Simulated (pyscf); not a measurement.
Thermochemistry of product channels of `[O]=[Hf]([F])[F]` + `[H][H]` on the singlet surface, in kcal/mol, from ωB97M-D3(BJ)/def2-TZVP energies (ideal gas, 1 atm, RRHO with modes under 100 cm⁻¹ raised to 100, one conformer, R ln 2 for rigid chiral ones). PySCF, gas phase, ωB97X-D3(BJ)/def2-SVP geometries.

| products | ΔE | ΔH(298 K) | ΔG(298 K) | ΔG(900 K) |
|---|---|---|---|---|
| `[OH][HfH]([F])[F]` | -51.9 | -48.9 | -40.8 | ___ |
| `[OH2]` + `[F][Hf][F]` [singlet] | ___ | +39.3 | +37.5 | +35.4 |
| `[O]=[HfH][F]` + `[FH]` | ___ | +46.0 | +44.4 | +41.7 |

### Question
Fill in the missing entries.

### Answer

- `[OH][HfH]([F])[F]`, ΔG(900 K): -24.6
- `[OH2]` + `[F][Hf][F]` [singlet], ΔE: +34.4
- `[O]=[HfH][F]` + `[FH]`, ΔE: +44.6

These are energies of the channels, which say nothing of barriers. A restricted singlet here is unstable towards spin polarisation, as is usual where a triplet lies low; its energy is less safe. Elements past Kr carry the def2 core potentials, without spin-orbit coupling.
